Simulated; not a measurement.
Job for the program: U-CCSD(T)/cc-pVDZ on BF, a point of a bond scan (R = 2.530 Å).

Input:
```yaml
crystal:
  periodic: [false, false, false]
  atoms:
    - {symbol: B, position_ang: [-0.00000000, -0.00000000, -0.81318356]}
    - {symbol: F, position_ang: [0.00000000, 0.00000000, 1.71672084]}
basis:
  gaussian:
    orbitals: cc-pVDZ
correlation: {method: ccsd_t, electrons: outside_noble_gas}
scf: {omitted_lower_state_checks: [cluster_reference]}
magnetization: {spin_polarized: true, initial_magnetization: 0}
```

The head of its log:

```
WARN dft: RAYON_NUM_THREADS=1 ignored (pool sized by the plan → 1); use --threads N
Functional definition: HF
these checks for a lower state are left out or cut short: cluster_reference
integrals: 0.00 GiB planned
262 factors; integrals over basis functions are off by at most 1.4e-3 eV
mean field: 0.05 GiB planned
mean field evaluation 1: about -3367.3203 eV, gradient 2.8e1 eV
mean field evaluation 2: about -3367.3207 eV, gradient 2.8e1 eV
mean field evaluation 4: about -3370.7089 eV, gradient 2.9e0 eV
mean field evaluation 8: about -3370.8533 eV, gradient 1.5e-1 eV
mean field evaluation 16: about -3371.8613 eV, gradient 5.7e-1 eV
mean field evaluation 32: about -3371.5097 eV, gradient 3.5e0 eV
mean field evaluation 64: about -3371.8630 eV, gradient 1.5e-6 eV
mean field evaluation 96: about -3371.5163 eV, gradient 2.6e-2 eV
mean field evaluation 128: about -3371.8185 eV, gradient 1.6e0 eV
mean field evaluation 160: about -3371.8613 eV, gradient 2.1e-1 eV
mean field evaluation 192: about -3371.8602 eV, gradient 3.7e-1 eV
mean field evaluation 224: about -3371.8442 eV, gradient 8.9e-1 eV
mean field -3371.86299986 eV, -123.9136797141 hartree, gradient 9.3e-7 eV, S^2 0.856280; 19 other end points of the search recorded, 0 dependent functions left out
2 core orbitals not correlated
reference -3371.86299986 eV, -123.9136797141 hartree; 5, 5 occupied and 21, 21 virtual orbitals, 262 factors
```

What total energy does the run end on?

-124.1671 hartree (reference determinant -123.9137, T1 diagnostic 0.111). Its determinant has ⟨S²⟩ = 0.86, a mixture of spin states.
